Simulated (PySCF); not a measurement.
Donors bound to Ga(CH3)3. Isolated molecules, 0 K electronic values unless said otherwise. One relaxed conformer stands for each flexible species; it need not be the lowest. Strings in code marks are SMILES.

These are PySCF 2.14.0 with M06-2X/def2-TZVP // PBE0-D3(BJ)/def2-SVP values and carry that method's errors. All candidates: neutral, multiplicity 1. Delta-SCF ions had no search for a lower state. Excitations are Tamm–Dancoff values on a coarser integration grid. The basis has no diffuse functions, so Rydberg states are missing or too high.

```yaml
S1 excitation (TDA): 7.20 eV
HOMO: -10.82 eV
vertical ionisation energy (Delta-SCF): 12.36 eV
```

Identify which member has these values.
A) [Ga(CH3)3(pyridine)]
B) [Ga(CH3)3(CH3CN)]
C) `COC`
D) `CC#N`

D, `CC#N`. The others give [Ga(CH3)3(CH3CN)]: 6.10 eV, -7.67 eV, 8.59 eV; [Ga(CH3)3(pyridine)]: 4.78 eV, -7.67 eV, 8.52 eV; `COC`: 7.90 eV, -9.03 eV, 10.16 eV
